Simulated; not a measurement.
## A substitution series on C: CH3 to F

On one C centre that keeps OH, n of the CH3 ligands are replaced by F. The atomisation energy (no zero-point term) y in kJ/mol at CCSD(T)/CBS estimate. Shapes, held fixed at every level: PBE0-D4/def2-TZVP. Flexible molecules stand in one conformer, not always the lowest. Programs: an electronic-structure code.

| molecule | n | y (kJ/mol) |
| --- | --- | --- |
| C4H10O | 0 | 5888 |
| C3H7FO | 1 | ? |
| C2H4F2O | 2 | 3572 |
| CHF3O | 3 | 2388 |

Question: Fit y = c + s·n to the known rows and predict C3H7FO.

Answer: 
1. Means of the 3 rows: n = 1.66667, y = 3949.3.
2. Σ(Δn)² = 4.6667, Σ(Δn·Δy) = -5438.7, so the slope is -5438.7/4.6667 = -1165.4.
3. Intercept: 3949.3 − (-1165.4) × 1.66667 = 5891.6. The largest residual of the fit is 11.
4. C3H7FO: 5891.6 + (-1165.4) × 1 = 4726 kJ/mol.

The run gave 4731 kJ/mol, so the prediction is off by -5 kJ/mol, within the scatter of the fit. The steps per swap are -1157, -1159, -1184 kJ/mol. The slope is the difference between a C–F and a C–CH3 bond with the ligands’ own bonds. Other levels give for C3H7FO: SPW92/def2-TZVPP 5455; wB97X-V/def2-TZVPP 4733; CCSD(T)/def2-SVP 4524 kJ/mol. The CBS estimate extrapolates MP2 from def2-TZVPP and def2-QZVPP and adds CCSD(T) − MP2 in the triple-zeta set, cores frozen.

Time and hardware: 12 of the runs behind this (inputs of 6 to 15 atoms) took 0.75 to 13 s of wall time each (median 5.3 s), on 2 to 4 threads of Arm Neoverse V1 (where recorded). For example: CCSD(T)/def2-SVP single point (4 runs), 2.5 to 12 s each; wB97X-V/def2-TZVPP single point (4 runs), 4.1 to 13 s each. Each time covers all that its run computed. Some hosts were shared, and the program was a development build.
